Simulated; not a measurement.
Cubic perovskite KNbO3 (cubic high-temperature phase), treated with Hartree–Fock (plane waves, PAW).

Settings: plane-wave cutoff 460 eV, 6×6×6 k mesh, Fermi–Dirac smearing 0.01 eV, no spin polarisation, scalar-relativistic PAW data made under PBE.

The cell has the measured lattice: a = 4.0200 Å, b = 4.0200 Å, c = 4.0200 Å, α = 90.00°, β = 90.00°, γ = 90.00°.

Predict the band gap and smallest direct gap on the k points sampled.


* **band gap**: 10.96 eV (on the SCF k mesh)
* **smallest direct gap on the k points sampled**: 11.71 eV

Note: held by symmetry at 0 K, a high-temperature phase can be a saddle point; cell and atoms aren't relaxed at this level (pressure -6.8 GPa).

Spin–orbit coupling is not included.

It cost around 100 core-seconds (rough) of CPU time.

The program is an electronic-structure code.
